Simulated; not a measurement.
## Rock-salt TiN: LA phonon frequency at L by level of theory

No measured value is used here.

```csv
level (code),value (cm⁻¹),cell (Å³/atom)
LDA,288,9.08
PBE,267,9.58
PBE-D3(BJ),(withheld),9.30
r²SCAN+rVV10,279,9.43
```

Q: What belongs in the gaps?

A: 
- PBE-D3(BJ), value (cm⁻¹): 285

The crystal itself was run without spin with LDA, PBE, PBE-D3(BJ), r²SCAN+rVV10; a magnetic state was not tried in these runs. PBE-D3(BJ): the dispersion coefficients are held fixed in the derivatives. Each level is taken at its own relaxed cell. Cutoffs differ between the levels. The program's density-functional and Hartree–Fock values are scalar-relativistic unless marked +SOC, with PAW data made under PBE.
